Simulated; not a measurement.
Born–Oppenheimer molecular dynamics of BH3O (5 atoms, charge 0, multiplicity 1). It starts from a rough guess of a transition structure, not a stationary point.

All numbers below come from UKS revPBE/def2-SVPD.

| Property | Result |
| --- | --- |
| ensemble | NVE (velocity Verlet) |
| time step | 0.5 fs |
| steps asked | 150 |
| starting velocities drawn for | 600 K |
| seed | 38696 |

First frame:

```xyz
5
Properties=species:S:1:pos:R:3
B 0.048 0.229 -0.313
H 0.186 0.049 1.187
O -0.443 -0.887 -0.662
H -0.174 -0.632 0.571
H 0.383 1.242 -0.782
```

(1) What does the run give?

(2) What happens to the structure?

(3) How do temperature and energy run in time?

## Answers

(1) All steps were run.

| Item | Value |
| --- | --- |
| steps done | 150 |
| time covered | 75 fs |
| mean temperature over the second half | 3680 K |
| spread of the potential energy over the second half | 66.8 meV per atom |
| mean potential energy of the second half above the start | -239.5 meV per atom |

The conserved energy stayed within 2.2 meV per atom of its start (net change -1 meV per atom), so the integration is sound. The system heated up, since it started high on the potential surface and ran downhill. A run of 0.075 ps of so small a system gives no equilibrium averages. The orbitals stay closed-shell, which can raise the energy where a bond breaks towards radicals; this wasn't checked here.

(2) The step under study would form H2–H4 and break B1–H2, O3–H4. These pairs go: H2–H4 0.99 → 2.14 Å, B1–H2 1.52 → 1.18 Å, O3–H4 1.29 → 1.06 Å. In the last frame they stand as before the step (other bonds may differ from the relaxed reactants and products). Also parted: B1–H4 1.25 → 2.10 Å. It ends as one piece, BH3O. Pairs count as bonded within 1.25 times the sum of covalent radii (0.12 Å more for H–H). Another seed would give other details.

(3) 
```csv
time (fs),T (K),potential energy less start (eV),conserved less start (meV/atom)
0.0,600,0.000,0.00
3.5,1684,-0.420,0.08
7.0,5348,-1.846,-1.04
10.5,5313,-1.830,-0.58
14.0,3952,-1.301,-0.35
17.5,2801,-0.851,0.52
21.0,2972,-0.922,-0.48
24.5,4186,-1.393,-0.58
28.0,5840,-2.041,-1.72
31.5,2723,-0.824,-0.13
35.0,2202,-0.625,-0.70
38.5,3631,-1.181,-1.20
42.0,4010,-1.325,-0.59
45.5,3874,-1.273,-0.73
49.0,3847,-1.261,-0.44
52.5,3449,-1.105,0.03
56.0,5026,-1.721,-0.89
59.5,4880,-1.665,-0.98
63.0,3686,-1.199,-0.44
66.5,2342,-0.682,-1.17
70.0,2988,-0.934,-1.63
73.5,2684,-0.809,-0.09
```

Time of the run: 3.1 min on 1 CPU thread of a shared host.
